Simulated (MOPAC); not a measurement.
**C6H10 (1-methylcyclopentene): PM6-DH+**

What is the vertical ionisation energy of C6H10 (1-methylcyclopentene) at PM6-DH+? 

Program for the calculation: MOPAC 23.2.5.

6 further runs of the same task are left out: 6 set aside as unsound or not needed.

## 1. The structure to begin with

C6H10: 16 atoms, total charge 0, spin state singlet. As SMILES, `CC1=CCCC1`. The shape was relaxed beforehand at PM6-DH+. This is one conformer, not always the lowest.

Bond lengths: C1–C2 1.483 Å, C2–C3 1.343 Å, C3–C4 1.507 Å, C4–C5 1.551 Å, C2–C6 1.515 Å, C5–C6 1.548 Å, C1–H7 1.099 Å, C1–H8 1.099 Å, C1–H9 1.098 Å, C3–H10 1.074 Å, C4–H11 1.104 Å, C4–H12 1.104 Å, C5–H13 1.101 Å, C5–H14 1.101 Å, C6–H15 1.103 Å, C6–H16 1.103 Å. Some angles: C1–C2–C3 127.8°, C1–C2–C6 120.1°, C3–C2–C6 112.1°, C2–C3–C4 112.0°, C3–C4–C5 105.0°, C4–C5–C6 106.2°, C2–C6–C5 104.7°, C2–C1–H7 111.3°, C2–C1–H8 111.3°, C2–C1–H9 112.3°.

## 2. Vibrational wavenumbers at PM6-DH+

mol.mop

```
PM6-DH+ FORCE SINGLET THERMO(298,398,100) THREADS=1 AUX(PRECISION=6)

CC1=CCCC1
C     -0.192770 +1     0.067786 +1     2.207512 +1
C      0.047186 +1     0.010792 +1     0.745096 +1
C      1.224072 +1    -0.102702 +1     0.108445 +1
C      1.055330 +1    -0.128288 +1    -1.389295 +1
C     -0.473473 +1    -0.010830 +1    -1.623585 +1
C     -1.119172 +1     0.081597 +1    -0.219235 +1
H     -0.826295 +1    -0.766494 +1     2.540832 +1
H     -0.702906 +1     0.998598 +1     2.493283 +1
H      0.740221 +1     0.018003 +1     2.784836 +1
H      2.203061 +1    -0.171810 +1     0.545178 +1
H      1.602207 +1     0.703565 +1    -1.865824 +1
H      1.459450 +1    -1.060847 +1    -1.819529 +1
H     -0.712899 +1     0.877867 +1    -2.227765 +1
H     -0.855548 +1    -0.882573 +1    -2.177008 +1
H     -1.684494 +1     1.020081 +1    -0.092762 +1
H     -1.831673 +1    -0.741832 +1    -0.044444 +1
```

The run is started by

```sh
$ mopac mol.mop
```

mol.out:

```text
MOPAC v23.2.5
PM6-DH+ CALCULATION RESULTS
[...]
           Empirical Formula: C6 H10  =    16 atoms
      MOLECULAR POINT GROUP   :   Cs
[...]
 DIPOLE           X         Y         Z       TOTAL
 POINT-CHG.    -0.223    -0.479     0.002     0.529
 HYBRID        -0.094    -0.071     0.000     0.118
 SUM           -0.317    -0.551     0.003     0.636
          GRADIENT NORM =   0.08210
[...]
          ZERO POINT ENERGY      83.997 KCAL/MOL
[...]
 FREQUENCY           101.95         C  5 -- C  6         +21.3% (587.2%)      0.0%
[...]
 FREQUENCY           189.67         C  1 -- H  7         +30.5% (284.7%)      0.2%
[...]
 FREQUENCY          2751.62         C  6 -- H 15         +44.9% ( 66.1%)     96.6%
[...]
 FREQUENCY          2753.61         C  5 -- H 14         +47.9% ( 68.3%)     96.5%
[...]
 FREQUENCY          2783.00         C  3 -- H 10         +43.9% ( 65.3%)    100.0%
[...]
 FREQUENCY          2788.76         C  3 -- H 10         +57.8% ( 75.5%)     99.9%
[...]
   TEMP. (K)   PARTITION FUNCTION   H.O.F.    ENTHALPY  HEAT CAPACITY ENTROPY
                                   KCAL/MOL   CAL/MOLE    CAL/K/MOL  CAL/K/MOL
 298.00  VIB.     0.1206D+02                  2161.2598    17.3899    12.2007
         ROT.     0.1269D+06                   888.2803     2.9808    26.3329
         INT.     0.1531D+07                  3049.5401    20.3707    38.5336
         TRA.     0.7198D+27                  1480.4672     4.9680    39.1295
         TOT.                       -6.427    4530.0072    25.3387    77.6631
 298.00  VIB.     0.1206D+02                  2161.2598    17.3899    12.2007
         ROT.     0.1269D+06                   888.2803     2.9808    26.3329
[...]
           FORCE CONSTANT IN CARTESIAN COORDINATES (Millidynes/A)
    ATOM   CHEMICAL       X               Y               Z
   NUMBER   SYMBOL  FORCE CONSTANT  FORCE CONSTANT  FORCE CONSTANT
      1       C        7.868433        6.387034        6.005764
      2       C       12.045349       10.996916        2.605997
      3       C        9.473668       11.817776        2.171051
      4       C        7.729471        6.830374        6.257662
      5       C        7.138019        6.837947        6.570028
      6       C        6.784731        7.722869        6.266953
      7       H        1.210618        1.309671        2.829395
      8       H        1.207085        1.314400        2.828200
      9       H        1.273432        3.586643        0.523815
     10       H        0.966474        4.117683        0.349512
[...]
 * JOB ENDED NORMALLY *
[...]
```

It took 0.36 s on 1 thread of Arm Neoverse N1, shared host.

## 3. The doublet cation: a single-point energy at PM6-DH+

input.mop

```
PM6-DH+ UHF 1SCF DISP CHARGE=1 DOUBLET AUX(PRECISION=9) THREADS=1


C     -0.192770 1     0.067786 1     2.207512 1
C      0.047186 1     0.010792 1     0.745096 1
C      1.224072 1    -0.102702 1     0.108445 1
C      1.055330 1    -0.128288 1    -1.389295 1
C     -0.473473 1    -0.010830 1    -1.623585 1
C     -1.119172 1     0.081597 1    -0.219235 1
H     -0.826295 1    -0.766494 1     2.540832 1
H     -0.702906 1     0.998598 1     2.493283 1
H      0.740221 1     0.018003 1     2.784836 1
H      2.203061 1    -0.171810 1     0.545178 1
H      1.602207 1     0.703565 1    -1.865824 1
H      1.459450 1    -1.060847 1    -1.819529 1
H     -0.712899 1     0.877867 1    -2.227765 1
H     -0.855548 1    -0.882573 1    -2.177008 1
H     -1.684494 1     1.020081 1    -0.092762 1
H     -1.831673 1    -0.741832 1    -0.044444 1
```

The run is started by

```sh
$ mopac input.mop
```

input.out:

```text
MOPAC v23.2.5
PM6-DH+ CALCULATION RESULTS
[...]
           Empirical Formula: C6 H10  =    16 atoms
      MOLECULAR POINT GROUP   :   Cs
[...]
     SCF FIELD WAS ACHIEVED
[...]
                              SUM =        191.07803 KCAL/MOL = FINAL HEAT OF FORMATION
          TOTAL ENERGY            =       -862.41101 EV
          ELECTRONIC ENERGY       =      -3923.81537 EV
          CORE-CORE REPULSION     =       3061.40436 EV
          COSMO AREA              =        134.16 SQUARE ANGSTROMS
          COSMO VOLUME            =        124.19 CUBIC ANGSTROMS
          IONIZATION POTENTIAL    =         15.669259 EV
          ALPHA SOMO LUMO (EV)    =        -15.669 -5.732
          BETA  SOMO LUMO (EV)    =        -16.587 -8.069
          NO. OF ALPHA ELECTRONS  =         17
          NO. OF BETA  ELECTRONS  =         16
          MOLECULAR WEIGHT        =         82.1450         POINT GROUP:  Cs
[...]
                             CARTESIAN COORDINATES
   1    C       -0.192770000     0.067786000     2.207512000
   2    C        0.047186000     0.010792000     0.745096000
   3    C        1.224072000    -0.102702000     0.108445000
   4    C        1.055330000    -0.128288000    -1.389295000
   5    C       -0.473473000    -0.010830000    -1.623585000
   6    C       -1.119172000     0.081597000    -0.219235000
   7    H       -0.826295000    -0.766494000     2.540832000
   8    H       -0.702906000     0.998598000     2.493283000
   9    H        0.740221000     0.018003000     2.784836000
  10    H        2.203061000    -0.171810000     0.545178000
  11    H        1.602207000     0.703565000    -1.865824000
  12    H        1.459450000    -1.060847000    -1.819529000
  13    H       -0.712899000     0.877867000    -2.227765000
[...]
              NET ATOMIC CHARGES AND DIPOLE CONTRIBUTIONS
  ATOM NO.   TYPE          CHARGE      No. of ELECS.   s-Pop       p-Pop
    1          C          -0.571654        4.5717     1.09366     3.47799
    2          C           0.360543        3.6395     1.14789     2.49157
    3          C           0.009064        3.9909     1.16687     2.82407
    4          C          -0.309969        4.3100     1.10372     3.20625
    5          C          -0.234255        4.2343     1.09439     3.13986
    6          C          -0.369060        4.3691     1.10984     3.25922
    7          H           0.238936        0.7611     0.76106
    8          H           0.238484        0.7615     0.76152
    9          H           0.215102        0.7849     0.78490
   10          H           0.198220        0.8018     0.80178
   11          H           0.217985        0.7820     0.78202
   12          H           0.217911        0.7821     0.78209
[...]
 DIPOLE           X         Y         Z       TOTAL
 POINT-CHG.     0.562    -0.021     1.081     1.219
 HYBRID         0.116    -0.003     0.252     0.278
 SUM            0.678    -0.024     1.333     1.496
[...]
                    (S**2)  =    0.752171
[...]
 * JOB ENDED NORMALLY *
[...]
```

It took 0.04 s on 1 thread of Arm Neoverse N1, shared host.

## 4. Results

Level: PM6-DH+.

| quantity | value |
| --- | --- |
| run 2, PM6-DH+: heat of formation | -6.4 kcal/mol |
| run 2, PM6-DH+: lowest harmonic wavenumber | 102 cm⁻¹ |
| run 2, PM6-DH+: highest harmonic wavenumber | 2789 cm⁻¹ |
| run 2, PM6-DH+: zero-point energy | 351.4 kJ/mol |
| doublet cation: total energy | -31.69302 Eh |
| doublet cation: HOMO energy (over α and β) | -15.67 eV |
| doublet cation: LUMO energy (over α and β) | -8.07 eV |
| doublet cation: dispersion energy | -3.73 kJ/mol |
| doublet cation: heat of formation | 191.1 kcal/mol |
| doublet cation: ⟨S²⟩ | 0.752 |
| vertical ionisation energy (to the doublet cation) | 8.565 eV |

In words: The vertical ionisation energy comes to 8.56 eV (198 kcal/mol). All 42 modes (run 2, PM6-DH+) are real, so the shape is a minimum at this level.
